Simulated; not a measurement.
Stretching the Al1–H2 bond in AlH3 (SMILES [AlH3]) (multiplicity 1 held, fragments rigid). Energies count from the point at 1.580 Å.
Geometry at that point (charge 0, multiplicity 1):
```
atom    x (Å)    y (Å)    z (Å)
----  -------  -------  -------
Al     0.0000   0.0000   0.0000
H      1.5733  -0.1462  -0.0016
H     -0.9132  -1.2895   0.0010
H     -0.6601   1.4356   0.0006
```

Restricted levels (R-, RO-) in cc, def2 and unpolarised 6-31G sets keep to the state of the molecule at rest. Active spaces are followed from a long bond inwards. Levels need not reach the same state.

Correlated levels freeze the cores.

Codes used: the program. Values without a source in brackets are computed.

R-PBE/cc-pV(T+d)Z gives 448.9 kJ/mol for the energy at R = 5.056 Å.

### Question
How do the other levels lie against it? Give each less PBE: R-r2SCAN/cc-pV(T+d)Z, R-wB97X-V/cc-pV(T+d)Z, R-MP2/cc-pV(T+d)Z, R-CCSD(T)/cc-pV(T+d)Z, SC-NEVPT2 on CASSCF(2,2)/cc-pV(T+d)Z, FIC-MRCISD+Q on CASSCF(2,2)/cc-pV(T+d)Z.

### Answer
R-r2SCAN/cc-pV(T+d)Z 36.7; R-wB97X-V/cc-pV(T+d)Z 155.1; R-MP2/cc-pV(T+d)Z 57.4; R-CCSD(T)/cc-pV(T+d)Z -115.5; SC-NEVPT2 on CASSCF(2,2)/cc-pV(T+d)Z -98.8; FIC-MRCISD+Q on CASSCF(2,2)/cc-pV(T+d)Z -83.3 kJ/mol. 3 of 6 lie above PBE; the widest gap is to R-wB97X-V/cc-pV(T+d)Z. Restricted coupled cluster breaks down on a bond stretched this far, so the R-CCSD(T) value, which falls below both multireference levels, reflects a failure of the method and not the bond's true energy.

Doubts at one or more of the structures used: a restricted determinant that unrestricted orbitals would lower (R-PBE/cc-pV(T+d)Z, R-r2SCAN/cc-pV(T+d)Z, R-wB97X-V/cc-pV(T+d)Z, R-MP2/cc-pV(T+d)Z, R-CCSD(T)/cc-pV(T+d)Z); other coupled-cluster roots lie near (R-CCSD(T)/cc-pV(T+d)Z); T1 above 0.05 (R-CCSD(T)/cc-pV(T+d)Z).
